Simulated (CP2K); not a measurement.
# C4H7 (SMILES [CH2]C1CC1): PM6

Aim: the energy difference between two shapes of C4H7 at PM6, from 2 runs. 

The results are computed with CP2K 2026.2.

4 further runs of the same task are left out: 2 that didn't finish, 2 set aside as unsound or not needed.

## 1. The structure to begin with

C4H7: 11 atoms, total charge 0, spin state doublet. As SMILES, `[CH2]C1CC1`. The coordinates come from a GFN2-xTB relaxation. This is one conformer, not always the lowest.

Bond lengths: C1–C2 1.457 Å, C2–C3 1.503 Å, C2–C4 1.503 Å, C3–C4 1.502 Å, C1–H5 1.073 Å, C1–H6 1.074 Å, C2–H7 1.092 Å, C3–H8 1.079 Å, C3–H9 1.080 Å, C4–H10 1.080 Å, C4–H11 1.079 Å. Some angles: C1–C2–C3 120.9°, C1–C2–C4 120.9°, C3–C2–C4 60.0°, C2–C3–C4 60.0°, C2–C4–C3 60.0°, C1–C2–H7 114.6°, C3–C2–H7 115.0°, C4–C2–H7 114.9°, C2–C1–H5 120.7°, C2–C1–H6 120.7°.

## 2. The energy at PM6

The input, molecule.xyz:

```xyz
11

C     -1.113180     1.083140    -0.337970
C      0.186000     0.536570     0.031770
C      0.289600    -0.698890     0.880740
C      0.680990    -0.749610    -0.568350
H     -1.354470     1.275040    -1.365960
H     -1.841140     1.321890     0.414160
H      0.958740     1.286230     0.212780
H     -0.628140    -1.187480     1.171120
H      1.068030    -0.755200     1.626720
H      1.727900    -0.839700    -0.816280
H      0.025670    -1.271980    -1.248730
```

The input, calc.inp:

```
&GLOBAL
   PROJECT_NAME calc
   RUN_TYPE ENERGY
   PRINT_LEVEL MEDIUM
&END GLOBAL

&FORCE_EVAL
   METHOD QS
   &DFT
      CHARGE 0
      MULTIPLICITY 2
      UKS T
      &QS
         METHOD PM6
         EPS_DEFAULT 1.0E-10
         &SE
            &COULOMB
               CUTOFF [angstrom] 50
               RC_RANGE [angstrom] 0
            &END COULOMB
            &EXCHANGE
               CUTOFF [angstrom] 50
               RC_RANGE [angstrom] 0
            &END EXCHANGE
         &END SE
      &END QS
      &POISSON
         PERIODIC NONE
         POISSON_SOLVER ANALYTIC
      &END POISSON
      &SCF
         SCF_GUESS ATOMIC
         EPS_SCF 1.0E-06
         MAX_SCF 30
         &OT ON
            MINIMIZER DIIS
            PRECONDITIONER FULL_ALL
         &END OT
         &OUTER_SCF
            EPS_SCF 1.0E-06
            MAX_SCF 5
         &END OUTER_SCF
      &END SCF
      &PRINT
         &MOMENTS
            PERIODIC F
            REFERENCE COM
            MAX_MOMENT 1
         &END MOMENTS
         &MO_CUBES
            NLUMO 3
            NHOMO -1
            WRITE_CUBE F
         &END MO_CUBES
         &HIRSHFELD OFF
         &END HIRSHFELD
      &END PRINT
   &END DFT
   &SUBSYS
      &CELL
         ABC [angstrom] 11.6 10.6 11
         PERIODIC NONE
      &END CELL
      &TOPOLOGY
         COORD_FILE_NAME molecule.xyz
         COORD_FILE_FORMAT XYZ
         &CENTER_COORDINATES
         &END CENTER_COORDINATES
      &END TOPOLOGY
   &END SUBSYS
&END FORCE_EVAL
```

On the command line:

```
$ OMP_NUM_THREADS=1 cp2k.psmp -i calc.inp > calc.out 2>&1
```

The log of the run:

```text
CP2K| version string:                                       CP2K version 2026.2
[...]
 GLOBAL| Method name                                                        CP2K
[...]
 GLOBAL| Run type                                                         ENERGY
[...]
                             - Atoms:                                         11
[...]
                             - Spherical basis functions:                     23
[...]
 Number of electrons:                                                         12
[...]
     1 OT DIIS     0.15E+00    0.0     0.18815151       -16.2281634706 -1.62E+01
[...]
     8 OT DIIS     0.15E+00    0.0     0.00000068       -21.4365276612 -2.04E-09
  *** SCF run converged in     8 steps ***
  Core-core repulsion energy [eV]:                           1540.44483949145410
  Core Hamiltonian energy [eV]:                              -925.53362640254909
  Two-electron integral energy [eV]:                        -2396.45759165818026
  Electronic energy [eV]:                                   -2123.76242223163945
  Total energy [eV]:                                         -583.31758274018512
  Atomic reference energy [eV]:                               584.99248540586007
  Heat of formation [kcal/mol]:                                38.62417609575893
[...]
 SE_DIPOLE| Moment [Debye]         -0.10226772      -0.05494598      -0.02472352
 SE_DIPOLE| Derivative [a.u.]       0.00000000       0.00000000       0.00000000
 *** WARNING in qs_scf_post_se.F:140 :: Printing of MO cube files not ***
 *** implemented for Semi-Empirical method.                           ***
 ENERGY| Total FORCE_EVAL ( QS ) energy [hartree]            -21.436527661184748
[...]
```

Run time: 1.9 s. Hardware: 1 thread of Intel Xeon Platinum 8488C (Sapphire Rapids), shared host; peak memory 0.19 GiB.

## 3. The distorted shape at the same level

The input, molecule.xyz:

```xyz
11

C     -1.127948     1.059239    -0.372423
C      0.180317     0.491680     0.008284
C      0.244402    -0.683218     0.873529
C      0.689037    -0.754105    -0.563456
H     -1.364494     1.219853    -1.371263
H     -1.855519     1.319150     0.402438
H      0.961825     1.272933     0.199325
H     -0.651979    -1.166368     1.170062
H      1.084363    -0.762618     1.634621
H      1.720227    -0.872819    -0.810214
H      0.025568    -1.302289    -1.238948
```

The input, run.inp:

```
&GLOBAL
   PROJECT run
   RUN_TYPE ENERGY
   PRINT_LEVEL MEDIUM
&END GLOBAL
&FORCE_EVAL
   METHOD QS
   &DFT
      CHARGE 0
      MULTIPLICITY 2
      LSD T
      &QS
         METHOD PM6
         EPS_DEFAULT 1.0E-10
         &SE
            &COULOMB
               CUTOFF [angstrom] 50
               RC_RANGE [angstrom] 0
            &END COULOMB
            &EXCHANGE
               CUTOFF [angstrom] 50
               RC_RANGE [angstrom] 0
            &END EXCHANGE
         &END SE
      &END QS
      &POISSON
         PERIODIC NONE
         POISSON_SOLVER ANALYTIC
      &END POISSON
      &SCF
         SCF_GUESS ATOMIC
         EPS_SCF 1.0E-06
         MAX_SCF 30
         &OT ON
            MINIMIZER DIIS
            PRECONDITIONER FULL_ALL
         &END OT
         &OUTER_SCF
            EPS_SCF 1.0E-06
            MAX_SCF 5
         &END OUTER_SCF
      &END SCF
      &PRINT
         &MOMENTS
            PERIODIC F
            REFERENCE COM
            MAX_MOMENT 1
         &END MOMENTS
         &MO_CUBES
            NLUMO 3
            NHOMO -1
            WRITE_CUBE F
         &END MO_CUBES
         &HIRSHFELD OFF
         &END HIRSHFELD
      &END PRINT
   &END DFT
   &SUBSYS
      &CELL
         ABC [angstrom] 11.6 10.6 11
         PERIODIC NONE
      &END CELL
      &TOPOLOGY
         COORD_FILE_NAME molecule.xyz
         COORD_FILE_FORMAT XYZ
         &CENTER_COORDINATES
         &END CENTER_COORDINATES
      &END TOPOLOGY
   &END SUBSYS
&END FORCE_EVAL
```

On the command line:

```
$ OMP_NUM_THREADS=1 cp2k.psmp -i run.inp -o run.out
```

The log of the run:

```text
CP2K| version string:                                       CP2K version 2026.2
[...]
 GLOBAL| Method name                                                        CP2K
[...]
 GLOBAL| Run type                                                         ENERGY
[...]
                             - Atoms:                                         11
[...]
                             - Spherical basis functions:                     23
[...]
 Number of electrons:                                                         12
[...]
     1 OT DIIS     0.15E+00    0.0     0.18764317       -16.2454237781 -1.62E+01
[...]
     8 OT DIIS     0.15E+00    0.0     0.00000079       -21.4293912729 -2.61E-09
  *** SCF run converged in     8 steps ***
  Core-core repulsion energy [eV]:                           1544.66700526014142
  Core Hamiltonian energy [eV]:                              -925.83682543119767
  Two-electron integral energy [eV]:                        -2403.90714313850549
  Electronic energy [eV]:                                   -2127.79039700045041
  Total energy [eV]:                                         -583.12339174030910
  Atomic reference energy [eV]:                               584.99248540586007
  Heat of formation [kcal/mol]:                                43.10232729172753
[...]
 SE_DIPOLE| Moment [Debye]         -0.16705810      -0.03696370      -0.10982120
 SE_DIPOLE| Derivative [a.u.]       0.00000000       0.00000000       0.00000000
 *** WARNING in qs_scf_post_se.F:140 :: Printing of MO cube files not ***
 *** implemented for Semi-Empirical method.                           ***
 ENERGY| Total FORCE_EVAL ( QS ) energy [hartree]            -21.429391272940045
[...]
```

It took 2 s on 1 thread of Intel Xeon Platinum 8488C (Sapphire Rapids), shared host; peak memory 0.19 GiB.

## 4. Summary of results

Level: PM6.

| quantity | value |
| --- | --- |
| first shape: total energy | -21.43653 Eh |
| first shape: dipole moment | 0.12 D |
| first shape: heat of formation | 38.6 kcal/mol |
| distorted shape: total energy | -21.42939 Eh |
| distorted shape: dipole moment | 0.20 D |
| distorted shape: heat of formation | 43.1 kcal/mol |
| energy change with the atoms displaced | 0.194 eV |

In words: With the atoms displaced the energy rises by 0.19 eV (18.7 kJ/mol). The first shape isn't relaxed at this level, so the change isn't measured from a minimum.
